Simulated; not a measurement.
# Worked example: correlation energy of H₂Ge–NH⁺, doublet

Geometry: that of the H2Ge–NH, triplet, kept fixed.

```yaml
atoms:
  - { symbol: Ge, position_ang: [-0.0479, 0.0000, 0.3043] }
  - { symbol: N, position_ang: [0.1950, 0.0000, -1.5446] }
  - { symbol: H, position_ang: [0.7099, -1.2595, 0.8071] }
  - { symbol: H, position_ang: [0.7099, 1.2595, 0.8071] }
  - { symbol: H, position_ang: [-0.6771, 0.0000, -2.0801] }
```

Basis cc-pVDZ. Only valence electrons are correlated (noble-gas cores and the filled d shells of p-block atoms frozen), which leaves 11 electrons in 41 orbitals. R marks a restricted (for open shells ROHF) determinant. No spin–orbit coupling is included, and no scalar relativity.

Full CI isn't at hand for all of this; RCCSDT(Q) serves as the reference, and is uncertain by about the last step of the cluster series.

Runs differ by some tens of microhartree through their thresholds and, for an open shell, their frozen cores, so steps under 0.03 kcal/mol mean nothing.

| level | total energy (hartree) |
| --- | --- |
| RHF | -2131.144855 |
| RMP2 | -2131.371151 |
| RCCSD | -2131.407592 |
| RCCSD(T) | -2131.416985 |
| RCCSDT | -2131.418681 |
| RCCSDT(Q) | -2131.419498 |

Task: What is the correlation energy at RCCSDT(Q), and what share of it do RMP2 and RCCSD recover?

Result: E(corr) = -2131.419498 − (-2131.144855) = -0.274643 hartree = -7.473 eV. RMP2: -0.226296 / -0.274643 = 82.40 %. RCCSD: -0.262737 / -0.274643 = 95.66 %.

Task: By how many kcal/mol does RCCSD(T) miss RCCSDT(Q) (1 hartree = 627.509 kcal/mol), and which steps make up the rest?

Result: -2131.416985 − (-2131.419498) = 0.002513 hartree = 1.58 kcal/mol. Steps: RCCSDT − RCCSD(T) = -1.06, RCCSDT(Q) − RCCSDT = -0.51 kcal/mol. Differences between like states or geometries often cancel part of this.

Time and hardware: 118 timed runs behind this (inputs of 5 atoms) took 0.63 to 66 s of wall time each (median 4.9 s), on one thread of Arm Neoverse V2. For example: CCSD(T)/cc-pVDZ (14 runs), 2.6 to 17 s each; CCSDT(Q)/cc-pVDZ (14 runs), 15 to 66 s each. Launch command: `dft run in.yaml --threads 1 --pin off --events-out ev --progress --plain --max-ram 2393MiB`. Each time covers all that its run computed. The hosts were shared, and the program was a development build.
